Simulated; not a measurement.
Input:

Input:
```yaml
crystal:
  periodic: [false, false, false]
  atoms:
    - {symbol: Cl, position_ang: [-0.00000000, -0.00000000, -0.50551697]}
    - {symbol: O, position_ang: [0.00000000, 0.00000000, 1.07422357]}
basis:
  gaussian:
    orbitals: def2-TZVPD
hamiltonian:
  xc: {name: r2SCAN}
total_charge: 1
magnetization: {spin_polarized: true, initial_magnetization: 2}
```

What final total energy does it print?

-534.88984 Eh (r2SCAN/def2-TZVPD). The basis has 86 functions.

This state (charge 1, triplet) is run at the relaxed geometry of the species with charge 0 and multiplicity 2.
